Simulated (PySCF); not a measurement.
C3H9O2P.
Cartesian coordinates in Å at the GFN2-xTB level; atoms count from 1:
```xyz
15
C3H9O2P angstrom
C      1.910   -0.513    0.089
C      1.020    0.716    0.027
P     -0.619    0.415   -0.725
O     -1.365    1.642   -1.029
C     -1.584   -0.649    0.443
O     -1.920    0.166    1.529
H      2.087   -0.909   -0.910
H      2.870   -0.260    0.533
H      1.451   -1.293    0.691
H      0.822    1.118    1.026
H      1.478    1.515   -0.563
H     -0.370   -0.404   -1.830
H     -2.478   -1.030   -0.074
H     -1.009   -1.492    0.826
H     -2.298    0.985    1.174
```

The calculation used PySCF, TDDFT CAM-B3LYP/def2-SVPD, vertical, gas phase, core orbitals frozen in the response.

Transition dipole moments from the ground state, in atomic units and in the frame of the coordinates above (overall signs are arbitrary), for the states with f of 0.002 or more among the lowest 7:

| state | E (eV) | μx | μy | μz |
| --- | --- | --- | --- | --- |
| S1 | 6.822 | -0.134 | -0.057 | -0.033 |
| S2 | 7.257 | 0.183 | 0.068 | 0.158 |
| S3 | 7.442 | 0.040 | 0.198 | 0.089 |
| S4 | 7.710 | -0.115 | -0.182 | -0.001 |
| S5 | 7.817 | -0.207 | -0.052 | 0.124 |
| S6 | 7.985 | -0.175 | -0.109 | -0.022 |
| S7 | 8.031 | 0.008 | -0.409 | -0.239 |

(1) What oscillator strength does each state have?

(2) Which bond between heavy atoms lies closest to the direction of the S7 transition dipole?

(3) What angle do the transition dipoles of S2 and S7 make?

(4) How is the summed strength of these states shared among x, y and z?

## Answers

(1) f = (2/3) ΔE |μ|² with ΔE in hartree (27.2114 eV).

```tsv
state	|μ|² (au)	|μ| (D)	f
S1	0.022	0.38	0.004
S2	0.063	0.64	0.011
S3	0.049	0.56	0.009
S4	0.046	0.55	0.009
S5	0.061	0.63	0.012
S6	0.043	0.53	0.008
S7	0.224	1.20	0.044
```

(2) C5–O6, at 26° from it; next C1–C2 at 47°.

(3) |cos θ| = |μa·μb| / (|μa| |μb|) = 0.54, so θ ≈ 57° (taken between 0 and 90°, since the signs are arbitrary).

(4) (2/3) Σ ΔE μα² gives 0.026 for x, 0.050 for y and 0.020 for z, 0.097 in all.

One conformer stands for the species.

Timing: the TDDFT CAM-B3LYP/def2-SVPD run behind this (15 atoms in its input) took 1.7 min (wall time) on one thread (processor not recorded).
